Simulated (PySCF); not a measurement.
# Ionisation of cyanoacetylene

Molecule: cyanoacetylene, `C#CC#N` (C3HN). Numbering: `[CH:1]#[C:2][C:3]#[N:4]`

Energies: ωB97X-D3(BJ)/ma-def2-TZVP (PySCF, density fitting, integration grid level 2) on PBE0-D3(BJ)/def2-SVP structures. Zero-point and thermal terms (298.15 K, 1 bar) come from unscaled PBE0-D3(BJ)/def2-SVP harmonic frequencies, with soft modes damped to free rotors in the entropy.

Frontier levels of the parent: HOMO -11.36 eV, LUMO 0.40 eV.

Oxidation to the radical cation:
- Vertical ionisation energy (electronic): 11.54 eV
- Adiabatic ionisation energy (with zero-point energy): 11.47 eV
- Adiabatic, electronic part: 11.50 eV
- Vertical gap at the product's structure: 11.30 eV
- Inner reorganisation energy (four-point): 246 meV
- Relaxation of product / of parent: 41 / 205 meV
- ⟨S²⟩ of the product: 0.794
- Largest spin populations: C1 0.46, N4 0.46, C2 0.18, C3 -0.09
- Largest changes of atomic charge: C1 0.32, N4 0.30, C2 0.20, C3 0.10
- Distances that move most (Å): C2–C3 1.377 → 1.343; C1–C2 1.213 → 1.245; C3–N4 1.162 → 1.186; C1–H 1.076 → 1.091
- Potential in acetonitrile: 8.81 V absolute, 4.27 V against Fc+/Fc computed at 4.54 V (solvation -21 → -275 kJ/mol)

Solvents are IEF-PCM continua (electrostatics only, gas-phase structures); absolute potentials refer to an electron at rest in vacuum. Fc+/Fc in acetonitrile, 4.54 V, is ωB97X-D3(BJ)/ma-def2-TZVP on PBE0-D3(BJ)/def2-SVP structures with GFN2-xTB thermal terms. Benchmark calculations put it near 5.0 V in acetonitrile and DMSO, so it is about 0.5 V low, and the value against it can read up to that much too high.

Measured values (NIST Chemistry WebBook, evaluated or the median of agreeing entries): vertical ionisation energy 11.75 eV (computed 11.54, difference -0.21); adiabatic ionisation energy 11.62 eV (computed 11.47, difference -0.15).

Note: the split of the reorganisation energy is sensitive to the structures, which come from another level (PBE0-D3(BJ)/def2-SVP).

Timing: the PySCF run behind this (5 atoms in its input) took 97 s on one thread of Arm Neoverse V1, with a peak memory of 0.54 GiB. The host was shared, so the time is rough.
